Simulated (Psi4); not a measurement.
# C2H3N (isocyanomethane) at BP86/cc-pVDZ (sweep point 8)

What is the vertical ionisation energy of C2H3N (isocyanomethane) at BP86/cc-pVDZ (sweep point 8)? 

The calculation is run with Psi4 1.11.

### Step 1. The system as given

The species is C2H3N (6 atoms), typed as a singlet with charge 0. SMILES: `[C-]#[N+]C`. Geometry: relaxed at GFN2-xTB.

Bond lengths: C1–N2 1.161 Å, N2–C3 1.396 Å, C3–H4 1.091 Å, C3–H5 1.091 Å, C3–H6 1.091 Å. Angles: C1–N2–C3 179.8°, N2–C3–H4 109.4°, N2–C3–H5 109.5°, N2–C3–H6 109.4°, H4–C3–H5 109.5°, H4–C3–H6 109.5°, H5–C3–H6 109.5°.

### Step 2. The energy at BP86/cc-pVDZ (sweep point 8)

input.in

```
memory 1600 mb

molecule {
  0 1
  C      0.795140    -1.710370     0.877810
  N      0.349100    -0.756470     0.387710
  C     -0.182290     0.392490    -0.201380
  H     -1.130340     0.148150    -0.683830
  H      0.517240     0.775730    -0.946310
  H     -0.348860     1.150470     0.566000
  symmetry c1
}

set basis cc-pVDZ
set reference rks
set puream true
set scf_type pk
set dft_radial_points 250
set dft_spherical_points 1202

energy("bp86")
```

The run is started by

```sh
$ psi4 input.in input.out -n 1
```

input.out, cut to the lines that bear on the results:

```text
[...]
  Running in c1 symmetry.
[...]
  Nuclear repulsion =   60.646268190569032
[...]
  Multiplicity = 1
[...]
  Nalpha       = 11
  Nbeta        = 11
[...]
    Number of basis functions: 57
[...]
   @RKS iter   1:  -132.49432925733495   -2.33104e-01   1.12609e-02 DIIS/ADIIS
[...]
   @RKS iter   8:  -132.71604273402417   -6.41851e-07   9.61527e-07 DIIS
[...]
    Orbital Energies [Eh]
    ---------------------
    Doubly Occupied:
       1A    -14.047386     2A     -9.984596     3A     -9.932559
       4A     -0.881866     5A     -0.712793     6A     -0.509165
       7A     -0.436209     8A     -0.436183     9A     -0.300061
      10A     -0.300058    11A     -0.249373
[...]
  @RKS Final Energy:  -132.71604273402417
   => Energetics <=
    Nuclear Repulsion Energy =             60.6462681905690317
    One-Electron Energy =                -297.6351420359182498
    Two-Electron Energy =                 123.0867974300496144
    DFT Exchange-Correlation Energy =     -18.8139663187245745
    Empirical Dispersion Energy =           0.0000000000000000
    VV10 Nonlocal Energy =                  0.0000000000000000
    Total Energy =                       -132.7160427340241711
[...]
 Multipole Moments:
 ------------------------------------------------------------------------------------
     Multipole            Electronic (a.u.)      Nuclear  (a.u.)        Total (a.u.)
 ------------------------------------------------------------------------------------
 L = 1.  Multiply by 2.5417464519 to convert [e a0] to [Debye]
 Dipole X            :          1.0933745           -1.6748115           -0.5814370
 Dipole Y            :         -2.3601647            3.6120606            1.2518959
 Dipole Z            :          1.2105386           -1.8529342           -0.6423956
 Magnitude           :                                                    1.5224929
[...]
```

It took 23 s on 1 thread of Intel Xeon 6975P-C (Granite Rapids), shared host; peak memory 1.3 GiB.

### Step 3. The doublet cation, same level

c2h3n.dat

```
memory 1600 mb

molecule m {
  1 2
  C      0.795140    -1.710370     0.877810
  N      0.349100    -0.756470     0.387710
  C     -0.182290     0.392490    -0.201380
  H     -1.130340     0.148150    -0.683830
  H      0.517240     0.775730    -0.946310
  H     -0.348860     1.150470     0.566000
  symmetry c1
}

set reference uks
set puream true
set scf_type pk
set dft_radial_points 250
set dft_spherical_points 1202
set maxiter 150

energy('bp86/cc-pVDZ')
print_variables()
```

The run is started by

```sh
$ psi4 -i c2h3n.dat -o c2h3n.out -n 1
```

c2h3n.out, cut to the lines that bear on the results:

```text
[...]
  Running in c1 symmetry.
[...]
  Nuclear repulsion =   60.646268190569032
[...]
  Multiplicity = 2
[...]
  Nalpha       = 11
  Nbeta        = 10
[...]
    Number of basis functions: 57
[...]
   @UKS iter   1:  -132.08863309298300    1.72592e-01   1.16851e-02 DIIS/ADIIS
[...]
   @UKS iter  11:  -132.30666725510704   -1.84957e-09   2.27004e-07 DIIS
[...]
   @S^2 Observed:                7.753805992E-01
[...]
    Orbital Energies [Eh]
    ---------------------
    Alpha Occupied:
       1A    -14.397753     2A    -10.354253     3A    -10.212834
       4A     -1.199123     5A     -0.990090     6A     -0.758796
       7A     -0.693061     8A     -0.693055     9A     -0.685429
      10A     -0.589589    11A     -0.589580
    Alpha Virtual:
      12A     -0.338487    13A     -0.338475    14A     -0.142847
      15A     -0.116527    16A     -0.084850    17A     -0.084790
      18A      0.020458    19A      0.097654    20A      0.128615
      21A      0.128706    22A      0.212928    23A      0.230055
      24A      0.230116    25A      0.360430    26A      0.360498
[...]
  @UKS Final Energy:  -132.30666725510704
   => Energetics <=
    Nuclear Repulsion Energy =             60.6462681905690317
    One-Electron Energy =                -291.0564671115327542
    Two-Electron Energy =                 116.5718568736972998
    DFT Exchange-Correlation Energy =     -18.4683252078406142
    Empirical Dispersion Energy =           0.0000000000000000
    VV10 Nonlocal Energy =                  0.0000000000000000
    Total Energy =                       -132.3066672551070440
[...]
 Multipole Moments:
 ------------------------------------------------------------------------------------
     Multipole            Electronic (a.u.)      Nuclear  (a.u.)        Total (a.u.)
 ------------------------------------------------------------------------------------
 L = 1.  Multiply by 2.5417464519 to convert [e a0] to [Debye]
 Dipole X            :          1.6965539           -1.6748115            0.0217424
 Dipole Y            :         -3.6601058            3.6120606           -0.0480451
 Dipole Z            :          1.8774408           -1.8529342            0.0245066
 Magnitude           :                                                    0.0581519
[...]
```

Wall time 39 s (1 thread of Intel Xeon 6975P-C (Granite Rapids), shared host); peak memory 1.3 GiB.

### Step 4. Results

At BP86/cc-pVDZ (sweep point 8):

| quantity | value |
| --- | --- |
| singlet C2H3N: total energy | -132.71604 Eh |
| singlet C2H3N: dipole moment | 3.87 D |
| singlet C2H3N: HOMO energy | -6.79 eV |
| singlet C2H3N: LUMO energy | -0.07 eV |
| singlet C2H3N: HOMO–LUMO gap | 6.71 eV |
| doublet cation: total energy | -132.30667 Eh |
| doublet cation: HOMO energy (highest over α and β) | -15.78 eV |
| doublet cation: LUMO energy (lowest over α and β) | -14.75 eV |
| doublet cation: ⟨S²⟩ | 0.775 |
| vertical ionisation energy (to the doublet cation) | 11.140 eV |

In words: Removing an electron at fixed nuclei costs 11.14 eV (257 kcal/mol). The negative HOMO energy of the first species, 6.79 eV, lies 4.35 eV below that difference.
